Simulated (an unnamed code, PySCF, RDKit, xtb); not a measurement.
# C4H4ClN: which of the isomers drawn lies lowest?, part 2 of 2

Which of a sample of isomers of C4H4ClN is the most stable in the gas at 298.15 K, and what are its properties? The sample is small against all isomers, and the most stable one of this formula need not be in it.

xtb, the unnamed code and PySCF; isolated molecules.

### 12 The ranking

Energies in kcal/mol from c307a; G adds the thermal terms to the CCSD(T)/def2-SVP + MP2/def2-TZVPP - MP2/def2-SVP energy. The columns left of the relaxed level are at the tight-binding geometries.

| label | SMILES | spin | GFN2-xTB | HF/STO-3G | r2SCAN-D4/def2-SVP | PBE0-D3(BJ)/def2-SVP | HF/def2-SVP | MP2/def2-SVP | CCSD(T)/def2-SVP + MP2/def2-TZVPP - MP2/def2-SVP | G | share at equilibrium | T1 |
| --- | --- | --- | --- | --- | --- | --- | --- | --- | --- | --- | --- | --- |
| c307a | Clc1ccc[nH]1 | singlet | 0.0 | 0.0 | 0.0 | 0.0 | 0.0 | 0.0 | 0.0 | 0.0 | 99.6 % | 0.010 |
| c695a | C/C(Cl)=C\C#N | singlet | 32.0 | 8.6 | 16.8 | 19.6 | 5.2 | 9.3 | 6.9 | 3.3 | 0.4 % | 0.012 |
| c727a | C/C=C(\Cl)C#N | singlet | 35.8 | 10.7 | 21.9 | 24.4 | 9.9 | 13.9 | 11.7 | 7.8 | < 0.1 % | 0.013 |

Lowest found: c307a, `Clc1ccc[nH]1`, a singlet of point group Cs. Bond lengths: C1–C2 1.377 Å, C2–C3 1.423 Å, C3–C4 1.378 Å, C1–Cl5 1.711 Å, C1–N6 1.364 Å, C4–N6 1.369 Å, C2–H7 1.087 Å, C3–H8 1.088 Å, C4–H9 1.087 Å, N6–H10 1.010 Å. Some angles: C1–C2–C3 106.2°, C2–C1–Cl5 130.5°, C2–C1–N6 108.9°, Cl5–C1–N6 120.5°, C2–C3–C4 107.8°, C3–C4–N6 107.8°, C1–N6–C4 109.3°, C1–C2–H7 125.7°, C3–C2–H7 128.1°, C2–C3–H8 126.5°.

```xyz
10

C     0.3470   -0.0338    0.3615
C     1.3416   -0.9402    0.6536
C     2.0369   -1.1749   -0.5653
C     1.4421   -0.4078   -1.5429
Cl   -0.8444    0.6721    1.3662
N     0.4124    0.2833   -0.9634
H     1.5363   -1.3754    1.6303
H     2.8866   -1.8395   -0.7073
H     1.6680   -0.2986   -2.6007
H    -0.2114    0.9299   -1.4254
```

### 13 Density, orbitals and dipole (PBE0/def2-SVPD)

File input.yaml:

```yaml
crystal:
  periodic: [false, false, false]
  atoms:
    - symbol: C
      position_ang: [0.346990, -0.033843, 0.361505]
    - symbol: C
      position_ang: [1.341608, -0.940232, 0.653599]
    - symbol: C
      position_ang: [2.036860, -1.174896, -0.565300]
    - symbol: C
      position_ang: [1.442087, -0.407800, -1.542929]
    - symbol: Cl
      position_ang: [-0.844373, 0.672127, 1.366151]
    - symbol: "N"
      position_ang: [0.412428, 0.283299, -0.963419]
    - symbol: H
      position_ang: [1.536259, -1.375381, 1.630261]
    - symbol: H
      position_ang: [2.886570, -1.839495, -0.707254]
    - symbol: H
      position_ang: [1.667973, -0.298557, -2.600717]
    - symbol: H
      position_ang: [-0.211371, 0.929927, -1.425396]
basis:
  gaussian:
    orbitals: def2-SVPD
hamiltonian:
  xc: {name: PBE0}
output: {forces: true, orbitals: {seedname: orbitals}}
```

On the command line:

```bash
$ dft run input.yaml --threads 2 --pin off --max-ram 4350MiB --events-out events.jsonl --progress --plain --runs-dir runs
```

The program printed, cut to the lines that bear on the results:

```text
Warning: RAYON_NUM_THREADS=2 ignored (pool sized by the plan → 2); use --threads N
Functional definition: PBE0
  name "PBE0"
[...]
1393 factors; their error is unknown
[...]
mean field -18207.13372596 eV, -669.0998231905 hartree, gradient 2.2e-5 eV, S^2 0.000000; 0 other end points of the search recorded, 0 dependent functions left out
[...]
reference -18207.13376217 eV, -669.0998245210 hartree; 26, 26 occupied and 133, 133 virtual orbitals, 1393 factors
Total energy: -18207.13376217 eV, -669.0998245210 hartree
Atom 0 at     0.346990    -0.033843     0.361505 Å, force     0.128163    -0.082520    -0.084923 eV/Å
Atom 1 at     1.341608    -0.940232     0.653599 Å, force    -0.071859     0.043885     0.055953 eV/Å
Atom 2 at     2.036860    -1.174896    -0.565300 Å, force     0.031471    -0.018878    -0.025716 eV/Å
Atom 3 at     1.442087    -0.407800    -1.542929 Å, force     0.036853    -0.014834    -0.056404 eV/Å
Atom 4 at    -0.844373     0.672127     1.366151 Å, force    -0.056017     0.033272     0.047012 eV/Å
Atom 5 at     0.412428     0.283299    -0.963419 Å, force    -0.105896     0.082578     0.018941 eV/Å
Atom 6 at     1.536259    -1.375381     1.630261 Å, force     0.008751     0.002862    -0.035992 eV/Å
Atom 7 at     2.886570    -1.839495    -0.707254 Å, force    -0.029148     0.023507     0.002373 eV/Å
Atom 8 at     1.667973    -0.298557    -2.600717 Å, force    -0.013874    -0.004014     0.055483 eV/Å
Atom 9 at    -0.211371     0.929927    -1.425396 Å, force     0.071557    -0.065858     0.023274 eV/Å
Dipole moment:    -0.003648     0.105248    -0.364685 e Å
```

Run time: 4.2 s. Hardware: 2 threads of Intel Xeon, shared host.

### 14 Frequencies after a tight-binding relaxation (GFN2-xTB)

File start.xyz:

```xyz
10
c307a
C      0.346990    -0.033843     0.361505
C      1.341608    -0.940232     0.653599
C      2.036860    -1.174896    -0.565300
C      1.442087    -0.407800    -1.542929
Cl    -0.844373     0.672127     1.366151
N      0.412428     0.283299    -0.963419
H      1.536259    -1.375381     1.630261
H      2.886570    -1.839495    -0.707254
H      1.667973    -0.298557    -2.600717
H     -0.211371     0.929927    -1.425396
```

On the command line:

```bash
$ xtb start.xyz --gfn 2 --ohess tight
```

The program printed, cut to the lines that bear on the results:

```text
* xtb version 6.7.1
[...]
          :  # basis functions                  34          :
[...]
          :  # electrons                        32          :
[...]
          :  Hamiltonian                  GFN2-xTB          :
[...]
          :  net charge                          0          :
          :  unpaired electrons                  0          :
[...]
   *** convergence criteria satisfied after 14 iterations ***
[...]
   *** GEOMETRY OPTIMIZATION CONVERGED AFTER 6 ITERATIONS ***
[...]
   *** convergence criteria satisfied after 3 iterations ***
[...]
         ::                     SUMMARY                     ::
         :::::::::::::::::::::::::::::::::::::::::::::::::::::
         :: total energy             -18.068092167055 Eh    ::
         :: gradient norm              0.000059405021 Eh/a0 ::
         :: HOMO-LUMO gap              4.748466432707 eV    ::
         ::.................................................::
         :: SCC energy               -18.303582636996 Eh    ::
         :: -> isotropic ES            0.008069465332 Eh    ::
         :: -> anisotropic ES          0.000982299025 Eh    ::
         :: -> anisotropic XC          0.007670604593 Eh    ::
         :: -> dispersion             -0.007179989759 Eh    ::
         :: repulsion energy           0.235490469942 Eh    ::
         :: add. restraining           0.000000000000 Eh    ::
         :: total charge              -0.000000000000 e     ::
         :::::::::::::::::::::::::::::::::::::::::::::::::::::
[...]
        16        2.0000           -0.3741722             -10.1817 (HOMO)
        17                         -0.1996693              -5.4333 (LUMO)
[...]
molecular dipole:
                 x           y           z       tot (Debye)
 q only:        0.253       0.016      -0.807
   full:       -0.006       0.209      -0.728       1.926
molecular quadrupole (traceless):
[...]
          | TOTAL ENERGY              -18.068092167059 Eh   |
          | TOTAL ENTHALPY            -17.990726801425 Eh   |
          | TOTAL FREE ENERGY         -18.025659336720 Eh   |
          | GRADIENT NORM               0.000059342663 Eh/α |
[...]
```

### 15 Electronic excitations (TD-PBE0/def2-SVPD)

An in-house driver calls PySCF's response routines at TD-PBE0/def2-SVPD; it has no typed input.

The program printed:

```text
coarse grid: 9512 points
cycle   1  E = -668.9829286589  dE =  1.096e+00  |g| = 3.996e-01  |ddm| = 6.034e+00
cycle   2  E = -668.9235656550  dE =  5.936e-02  |g| = 6.251e-01  |ddm| = 2.047e+00
cycle   3  E = -669.0259109158  dE = -1.023e-01  |g| = 8.692e-02  |ddm| = 1.288e+00
cycle   4  E = -669.0275855736  dE = -1.675e-03  |g| = 3.085e-02  |ddm| = 2.056e-01
cycle   5  E = -669.0277857480  dE = -2.002e-04  |g| = 9.567e-03  |ddm| = 7.102e-02
cycle   6  E = -669.0278093383  dE = -2.359e-05  |g| = 1.378e-03  |ddm| = 2.177e-02
cycle   7  E = -669.0278096374  dE = -2.991e-07  |g| = 7.625e-04  |ddm| = 3.897e-03
final grid: 89064 points
cycle   8  E = -669.0998458146  dE = -1.848e-05  |g| = 6.271e-03  |ddm| = 8.638e-02
cycle   9  E = -669.0998394254  dE =  6.389e-06  |g| = 8.135e-03  |ddm| = 2.845e-02
cycle  10  E = -669.0998561196  dE = -1.669e-05  |g| = 9.377e-04  |ddm| = 1.651e-02
cycle  11  E = -669.0998563168  dE = -1.972e-07  |g| = 2.937e-04  |ddm| = 2.184e-03
cycle  12  E = -669.0998563380  dE = -2.114e-08  |g| = 6.842e-05  |ddm| = 7.092e-04
cycle  13  E = -669.0998563392  dE = -1.243e-09  |g| = 2.010e-05  |ddm| = 1.948e-04
cycle  14  E = -669.0998563393  dE = -7.503e-11  |g| = 1.137e-05  |ddm| = 5.636e-05
converged SCF energy = -669.0998563393

Static polarisability (au): isotropic 66.319, principal 43.679 67.552 87.725

Singlet excitations
state   eV       nm        f      main configurations
  1   5.5081    225.1   0.00186   H->L 0.96
  2   5.9459    208.5   0.00456   H->L+2 0.94
  3   6.2173    199.4   0.23718   H->L+1 0.96
  4   6.5545    189.2   0.00103   H->L+4 0.57, H-1->L+1 0.42
  5   6.7008    185.0   0.00160   H->L+3 0.97
  6   6.7205    184.5   0.00156   H-1->L 0.72, H->L+5 0.25
  7   6.8481    181.0   0.00729   H->L+5 0.72, H-1->L 0.26
  8   7.2262    171.6   0.00050   H-1->L+2 0.96

Triplet excitations (Tamm-Dancoff, eV): 4.1774 5.1753 5.3031
```

The roots found:

```
excited state  energy (eV)  strength
            1        5.508    0.0019
            2        5.946    0.0046
            3        6.217    0.2372
            4        6.554    0.0010
            5        6.701    0.0016
            6        6.721    0.0016
            7        6.848    0.0073
            8        7.226    0.0005
```

### 16 NMR shieldings (GIAO PBE0/pcSseg-1)

An in-house driver calls PySCF's response routines at GIAO PBE0/pcSseg-1; it has no typed input.

The program printed:

```text
coarse grid: 9512 points
cycle   1  E = -669.2496188320  dE =  1.155e+00  |g| = 4.124e-01  |ddm| = 3.093e+00
cycle   2  E = -669.1919991688  dE =  5.762e-02  |g| = 6.338e-01  |ddm| = 9.524e-01
cycle   3  E = -669.2938951390  dE = -1.019e-01  |g| = 9.199e-02  |ddm| = 6.249e-01
cycle   4  E = -669.2957187486  dE = -1.824e-03  |g| = 3.031e-02  |ddm| = 9.654e-02
cycle   5  E = -669.2958988141  dE = -1.801e-04  |g| = 9.967e-03  |ddm| = 3.174e-02
cycle   6  E = -669.2959213929  dE = -2.258e-05  |g| = 1.702e-03  |ddm| = 1.098e-02
cycle   7  E = -669.2959217180  dE = -3.251e-07  |g| = 1.025e-03  |ddm| = 1.977e-03
final grid: 89064 points
cycle   8  E = -669.3284021464  dE = -2.377e-05  |g| = 6.972e-03  |ddm| = 2.476e-02
cycle   9  E = -669.3283960388  dE =  6.108e-06  |g| = 8.528e-03  |ddm| = 1.402e-02
cycle  10  E = -669.3284136778  dE = -1.764e-05  |g| = 1.153e-03  |ddm| = 8.287e-03
cycle  11  E = -669.3284139175  dE = -2.397e-07  |g| = 4.033e-04  |ddm| = 1.261e-03
cycle  12  E = -669.3284139567  dE = -3.918e-08  |g| = 7.355e-05  |ddm| = 3.976e-04
cycle  13  E = -669.3284139580  dE = -1.299e-09  |g| = 2.250e-05  |ddm| = 9.712e-05
cycle  14  E = -669.3284139581  dE = -9.754e-11  |g| = 1.200e-05  |ddm| = 3.009e-05
converged SCF energy = -669.3284139581

GIAO shielding tensors (ppm)
atom      isotropic    diamagn.    paramagn.     s11        s22        s33       span
  0 C       63.371     249.907    -186.536     -7.322     93.996    103.439    110.762
  1 C       72.463     250.909    -178.446     -1.159     63.737    154.810    155.968
  2 C       69.427     255.424    -185.997     -9.643     56.578    161.344    170.987
  3 C       66.157     249.426    -183.269     -7.699     64.739    141.433    149.132
  4 Cl     783.433    1146.799    -363.366    575.226    732.730   1042.343    467.117
  5 N       88.699     324.863    -236.164      3.000    110.162    152.934    149.934
  6 H       25.065      30.646      -5.581     21.848     25.420     27.928      6.080
  7 H       24.940      29.280      -4.340     22.425     25.187     27.209      4.784
  8 H       24.730      28.211      -3.481     21.511     24.964     27.716      6.205
  9 H       24.198      32.306      -8.108     18.129     24.997     29.468     11.339
```

Isotropic shieldings, averaged over atoms that the bond graph makes equivalent (absolute, not shifts):

| atoms | shielding (ppm) |
| --- | --- |
| C1 | 63.4 |
| C2 | 72.5 |
| C3 | 69.4 |
| C4 | 66.2 |
| Cl5 | 783.4 |
| N6 | 88.7 |
| H7 | 25.07 |
| H8 | 24.94 |
| H9 | 24.73 |
| H10 | 24.20 |

### 17 The cation at the same geometry (PBE0/def2-SVPD)

File input.yaml:

```yaml
basis:
  gaussian: {orbitals: def2-SVPD}
crystal:
  periodic: [false, false, false]
  atoms:
    - {symbol: C, position_ang: [0.346990, -0.033843, 0.361505]}
    - {symbol: C, position_ang: [1.341608, -0.940232, 0.653599]}
    - {symbol: C, position_ang: [2.036860, -1.174896, -0.565300]}
    - {symbol: C, position_ang: [1.442087, -0.407800, -1.542929]}
    - {symbol: Cl, position_ang: [-0.844373, 0.672127, 1.366151]}
    - {symbol: N, position_ang: [0.412428, 0.283299, -0.963419]}
    - {symbol: H, position_ang: [1.536259, -1.375381, 1.630261]}
    - {symbol: H, position_ang: [2.886570, -1.839495, -0.707254]}
    - {symbol: H, position_ang: [1.667973, -0.298557, -2.600717]}
    - {symbol: H, position_ang: [-0.211371, 0.929927, -1.425396]}
total_charge: 1
magnetization: {spin_polarized: true, initial_magnetization: 1}
hamiltonian: {xc: pbe0}
```

On the command line:

```bash
$ dft run input.yaml --threads 2 --pin off --max-ram 4350MiB --events-out events.jsonl --progress --plain --runs-dir runs
```

The program printed:

```text
Warning: RAYON_NUM_THREADS=2 ignored (pool sized by the plan → 2); use --threads N
Functional definition: PBE0
  name "PBE0"
  parameter a = 0.25
  parameter kappa = 0.804
  parameter beta = 0.06672455060314922
  exchange = (1 - a)*pbe_x(kappa = kappa, mu = beta*pi^2/3) + a*exact_x
  correlation = pbe_c(beta = beta)
1393 factors; their error is unknown
mean field evaluation 1: about -18186.1323 eV, gradient 4.9e1 eV
mean field evaluation 2: about -18167.6964 eV, gradient 7.7e1 eV
mean field evaluation 4: about -18198.4772 eV, gradient 8.3e0 eV
mean field evaluation 8: about -18198.8738 eV, gradient 1.9e-1 eV
mean field evaluation 16: about -18198.9182 eV, gradient 8.0e-3 eV
mean field evaluation 32: about -18198.8842 eV, gradient 2.1e0 eV
mean field -18198.91823500 eV, -668.7979094665 hartree, gradient 2.3e-5 eV, S^2 0.760977; 2 other end points of the search recorded, 0 dependent functions left out
reference -18198.91827266 eV, -668.7979108504 hartree; 26, 25 occupied and 133, 134 virtual orbitals, 1393 factors
Total energy: -18198.91827266 eV, -668.7979108504 hartree
```

Wall time 8.1 s (2 threads of Intel Xeon, shared host); peak memory 0.52 GiB.

Difference from the parent: 8.22 eV.

### 18 The anion at the same geometry (PBE0/def2-SVPD)

Changes to input.yaml since step 17:

```diff
@@ -1,3 +1 @@
-basis:
-  gaussian: {orbitals: def2-SVPD}
 crystal:
@@ -15,4 +13,12 @@
     - {symbol: H, position_ang: [-0.211371, 0.929927, -1.425396]}
-total_charge: 1
-magnetization: {spin_polarized: true, initial_magnetization: 1}
-hamiltonian: {xc: pbe0}
+basis:
+  gaussian:
+    orbitals: def2-SVPD
+total_charge: -1
+magnetization:
+  spin_polarized: true
+  initial_magnetization: 1
+hamiltonian:
+  xc: pbe0
+scf:
+  lower_state_search: "off"
```

On the command line:

```bash
$ dft run input.yaml --threads 2 --pin off --max-ram 4350MiB --events-out events.jsonl --progress --plain --runs-dir runs
```

The program printed, cut to the lines that bear on the results:

```text
Warning: RAYON_NUM_THREADS=2 ignored (pool sized by the plan → 2); use --threads N
Functional definition: PBE0
  name "PBE0"
[...]
1393 factors; their error is unknown
[...]
a density is far from that of the atoms, so the factors are made again for it
1610 factors; integrals over basis functions are off by at most 8.1e-4 eV
mean field -18205.45932052 eV, -669.0382899254 hartree, gradient 1.0e-5 eV, S^2 0.750493; 0 other end points of the search recorded, 0 dependent functions left out
reference -18205.45935620 eV, -669.0382912367 hartree; 27, 26 occupied and 132, 133 virtual orbitals, 1610 factors
Total energy: -18205.45935620 eV, -669.0382912367 hartree
Checks for a lower state left out: stability, starts, cluster_reference, orbital_swaps, neighbouring_geometries, increment
```

Wall time 9.3 s (2 threads of Intel Xeon, shared host); peak memory 0.48 GiB.

Parent less the species with the added electron: -1.67 eV. The extra electron isn't bound at this geometry, so the number measures the basis, not the molecule.

### 19 The triplet at the same geometry (PBE0/def2-SVPD)

File input.yaml:

```yaml
crystal:
  periodic: [false, false, false]
  atoms:
    - symbol: C
      position_ang: [0.346990, -0.033843, 0.361505]
    - symbol: C
      position_ang: [1.341608, -0.940232, 0.653599]
    - symbol: C
      position_ang: [2.036860, -1.174896, -0.565300]
    - symbol: C
      position_ang: [1.442087, -0.407800, -1.542929]
    - symbol: Cl
      position_ang: [-0.844373, 0.672127, 1.366151]
    - symbol: "N"
      position_ang: [0.412428, 0.283299, -0.963419]
    - symbol: H
      position_ang: [1.536259, -1.375381, 1.630261]
    - symbol: H
      position_ang: [2.886570, -1.839495, -0.707254]
    - symbol: H
      position_ang: [1.667973, -0.298557, -2.600717]
    - symbol: H
      position_ang: [-0.211371, 0.929927, -1.425396]
basis:
  gaussian:
    orbitals: def2-SVPD
magnetization:
  spin_polarized: true
  initial_magnetization: 2
hamiltonian:
  xc: {name: PBE0}
```

On the command line:

```bash
$ dft run input.yaml --threads 2 --pin off --max-ram 4350MiB --events-out events.jsonl --progress --plain --runs-dir runs
```

The program printed:

```text
Warning: RAYON_NUM_THREADS=2 ignored (pool sized by the plan → 2); use --threads N
Functional definition: PBE0
  name "PBE0"
  parameter a = 0.25
  parameter kappa = 0.804
  parameter beta = 0.06672455060314922
  exchange = (1 - a)*pbe_x(kappa = kappa, mu = beta*pi^2/3) + a*exact_x
  correlation = pbe_c(beta = beta)
1393 factors; their error is unknown
mean field evaluation 1: about -18193.0036 eV, gradient 4.2e1 eV
mean field evaluation 2: about -18166.2754 eV, gradient 7.9e1 eV
mean field evaluation 4: about -18202.0134 eV, gradient 1.3e1 eV
mean field evaluation 8: about -18202.8584 eV, gradient 2.5e-1 eV
mean field evaluation 16: about -18202.9130 eV, gradient 2.6e-2 eV
mean field evaluation 32: about -18202.9131 eV, gradient 3.3e-5 eV
mean field -18202.91305907 eV, -668.9447165431 hartree, gradient 1.5e-5 eV, S^2 2.007720; 4 other end points of the search recorded, 0 dependent functions left out
reference -18202.91309469 eV, -668.9447178522 hartree; 27, 25 occupied and 132, 134 virtual orbitals, 1393 factors
Total energy: -18202.91309469 eV, -668.9447178522 hartree
```

Wall time 19 s (2 threads of Intel Xeon, shared host); peak memory 0.76 GiB.

It lies 4.22 eV above the singlet.

### 20 Outcome

What follows sums up all 2 parts.

| quantity | value |
| --- | --- |
| lowest structure found | Clc1ccc[nH]1, singlet, Cs |
| next finalist | C/C(Cl)=C\C#N, singlet, 3.3 kcal/mol higher in G |
| share at equilibrium, among the finalists | 99.6 % |
| funnel | 6 starts, 6 minima at GFN2-xTB, 7 screening runs, 3 relaxed, 3 ranked |
| harmonic wavenumbers, lowest and highest (PBE0-D3(BJ)/def2-SVP) | 228 and 3704 cm⁻¹ |
| rotational constants, same geometry | 0.2995, 0.06932, 0.05629 cm⁻¹ |
| dipole moment (PBE0/def2-SVPD) | 1.82 D |
| HOMO energy (PBE0/def2-SVPD) | -6.24 eV |
| LUMO energy (PBE0/def2-SVPD) | 0.55 eV |
| HOMO–LUMO gap (PBE0/def2-SVPD) | 6.79 eV |
| lowest excitation (TD-PBE0/def2-SVPD) | 5.51 eV (f = 0.002) |
| strongest of the states computed, same level | 6.22 eV (f = 0.237) |
| lowest triplet excitation, same level, Tamm-Dancoff | 4.18 eV |
| vertical ionisation energy | 8.22 eV |
| vertical electron affinity | -1.67 eV (unbound: the value depends on the basis) |
| vertical triplet less singlet | +4.22 eV |

In words: The search ends on `Clc1ccc[nH]1`. The margin of 3.3 kcal/mol over the next finalist is beyond the usual error of the last level; it says nothing of structures that weren't ranked. GFN2-xTB, HF/STO-3G, r2SCAN-D4/def2-SVP, PBE0-D3(BJ)/def2-SVP, HF/def2-SVP and MP2/def2-SVP already put its bonding pattern lowest among the structures in one piece. The search is not exhaustive (a finite list of starts, one conformer a finalist), so a lower isomer can't be ruled out. Patterns outside the rules of the enumeration were met only by chance.
